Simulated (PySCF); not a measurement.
# UMP2/ccECP-cc-pVDZ (core potential) run of NH (SMILES [NH])

Aim: the vertical ionisation energy of NH at UMP2/ccECP-cc-pVDZ (core potential), from 2 runs. Input form: a Python script.

The results are computed with PySCF 2.14.0.

9 further runs of the same task are left out: 2 that didn't finish, 7 set aside as unsound or not needed.

## Step 1: The structure to begin with

NH has 2 atoms, charge 0, and is taken as a triplet. SMILES: `[NH]`. The bond length is the measured one.

Bond lengths: N1–H2 1.036 Å.

## Step 2: The energy at UMP2/ccECP-cc-pVDZ (core potential)

Contents of calc.py:

```python
# imidogen
from pyscf import gto, scf, mp

system = gto.Mole()
system.atom = '''
N        0.000000       0.000000       0.000000
H        0.000000       0.000000       1.036210
'''
system.basis = 'ccecp-cc-pvdz'
system.ecp = 'ccecp'
system.max_memory = 1860
system.spin = 2
system.verbose = 4
system.build()

mf = scf.UHF(system)
mf.conv_tol = 1e-10
mf.kernel()
if not mf.converged:
    mf = mf.newton().run(mf.mo_coeff, mf.mo_occ)

pt = mp.MP2(mf).run()
etot = pt.e_tot
print('Final energy', etot)
```

Launch:

```console
$ OMP_NUM_THREADS=1 python calc.py
```

Standard output:

```text
PySCF version 2.14.0

[INPUT] num. atoms = 2
[INPUT] num. electrons = 6
[INPUT] charge = 0
[INPUT] spin (= nelec alpha-beta = 2S) = 2
[INPUT] symmetry False subgroup None
[INPUT] Mole.unit = angstrom
[INPUT] Symbol           X                Y                Z      unit          X                Y                Z       unit  Magmom
[INPUT]  1 N      0.000000000000   0.000000000000   0.000000000000 AA    0.000000000000   0.000000000000   0.000000000000 Bohr   0.0
[INPUT]  2 H      0.000000000000   0.000000000000   1.036210000000 AA    0.000000000000   0.000000000000   1.958153107536 Bohr   0.0

nuclear repulsion = 2.55342648169773
number of shells = 8
number of NR pGTOs = 57
number of NR cGTOs = 18
basis = ccecp-cc-pvdz
ecp = ccecp

[... 20 lines left out ...]
WARN: HOMO -0.225989204869079 >= LUMO -0.225989204869081
[... 42 lines left out ...]
converged SCF energy = -10.2146411482089  <S^2> = 2.0146008  2S+1 = 3.0097181
[... 1 line left out ...]
******** <class 'pyscf.mp.ump2.UMP2'> ********
nocc = (np.int64(4), np.int64(2)), nmo = (18, 18)
E(UMP2) = -10.3153442491808  E_corr = -0.100703100971848
E(SCS-UMP2) = -10.3151418720664  E_corr = -0.100500723857502
E_corr(same-spin) = -0.0234726892023646
E_corr(oppo-spin) = -0.0772304117694836
Final energy -10.315344249180793
```

Wall time 0.54 s (1 thread of Arm Neoverse V2, shared host); peak memory 0.12 GiB.

## Step 3: The doublet cation, same level

Contents of input.py:

```python
from pyscf import gto, scf, mp

mol = gto.M(
    atom=[
    ('N', (0.000000, 0.000000, 0.000000)),
    ('H', (0.000000, 0.000000, 1.036210)),
],
    ecp='ccecp',
    max_memory=1860,
    spin=1,
    charge=1,
    basis='ccecp-cc-pvdz',
    verbose=4,
)

calc0 = scf.UHF(mol)
calc0.conv_tol = 1e-10
calc0.kernel()
if not calc0.converged:
    calc0 = calc0.newton().run(calc0.mo_coeff, calc0.mo_occ)

pt = mp.MP2(calc0).run()
e_final = pt.e_tot
print(f'total energy: {e_final:.8f} hartree')
```

Launch:

```console
$ OMP_NUM_THREADS=1 python input.py
```

Standard output:

```text
PySCF version 2.14.0

[INPUT] num. atoms = 2
[INPUT] num. electrons = 5
[INPUT] charge = 1
[INPUT] spin (= nelec alpha-beta = 2S) = 1
[INPUT] symmetry False subgroup None
[INPUT] Mole.unit = angstrom
[INPUT] Symbol           X                Y                Z      unit          X                Y                Z       unit  Magmom
[INPUT]  1 N      0.000000000000   0.000000000000   0.000000000000 AA    0.000000000000   0.000000000000   0.000000000000 Bohr   0.0
[INPUT]  2 H      0.000000000000   0.000000000000   1.036210000000 AA    0.000000000000   0.000000000000   1.958153107536 Bohr   0.0

nuclear repulsion = 2.55342648169773
number of shells = 8
number of NR pGTOs = 57
number of NR cGTOs = 18
basis = ccecp-cc-pvdz
ecp = ccecp

[... 18 lines left out ...]
[... the frontier-level lines of each cycle are left out ...]
[... 40 lines left out ...]
converged SCF energy = -9.73768091777105  <S^2> = 0.75568186  2S+1 = 2.0056738
[... 1 line left out ...]
******** <class 'pyscf.mp.ump2.UMP2'> ********
nocc = (np.int64(3), np.int64(2)), nmo = (18, 18)
E(UMP2) = -9.82108210626185  E_corr = -0.0834011884907995
E(SCS-UMP2) = -9.82784766959194  E_corr = -0.0901667518208877
E_corr(same-spin) = -0.0114400088862365
E_corr(oppo-spin) = -0.071961179604563
total energy: -9.82108211 hartree
```

It took 0.56 s on 1 thread of Arm Neoverse V2, shared host; peak memory 0.12 GiB.

## Step 4: Results

At UMP2/ccECP-cc-pVDZ (core potential):

```
                                                                  quantity         value
                                                  triplet NH: total energy  -10.31534 Eh
                          triplet NH: dipole moment (Hartree–Fock density)        1.71 D
    triplet NH: HOMO energy (Hartree–Fock orbitals) (highest over α and β)     -13.66 eV
     triplet NH: LUMO energy (Hartree–Fock orbitals) (lowest over α and β)       4.18 eV
                                            triplet NH: correlation energy    -100.7 mEh
                             triplet NH: ⟨S²⟩ of the reference determinant         2.015
                                              doublet cation: total energy   -9.82108 Eh
doublet cation: HOMO energy (Hartree–Fock orbitals) (highest over α and β)     -27.49 eV
 doublet cation: LUMO energy (Hartree–Fock orbitals) (lowest over α and β)     -11.37 eV
                                        doublet cation: correlation energy     -83.4 mEh
                         doublet cation: ⟨S²⟩ of the reference determinant         0.756
                        vertical ionisation energy (to the doublet cation)     13.450 eV
```

What this shows: The vertical ionisation energy comes to 13.45 eV (1298 kJ/mol).
